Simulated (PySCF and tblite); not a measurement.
The numbers below are computed, except where a source is named.
System: C3H7N, numbered as in [CH3:1][C@@H:2]1[CH2:3][NH:4]1.

Motion: pyramidal inversion at N4. GFN2-xTB gives an electronic barrier of 14.9 kcal/mol and a reaction energy of 0.3 kcal/mol.

Problem. What does PBE0/pcSseg-2 + D3(BJ) give on PBE0-D3(BJ)/def2-SVP geometries?

Solution. A barrier of 16.2 kcal/mol, 1.3 above the tight-binding barrier (from unrounded values), a reaction energy of -0.4 kcal/mol and, with GFN2-xTB thermal terms, ΔG‡(298 K) = 14.8 kcal/mol and k = 90 s⁻¹ (1 equivalent path).

Problem. And the level of the geometries itself, PBE0-D3(BJ)/def2-SVP?

Solution. 14.6 kcal/mol.

Programs: tblite and PySCF.

Cost: the calculation behind this (11 atoms in its input) took 2.1 min (wall time) on one thread of Arm Neoverse V1, with a peak memory of 0.88 GiB. The host was shared with other jobs, which can slow a run.
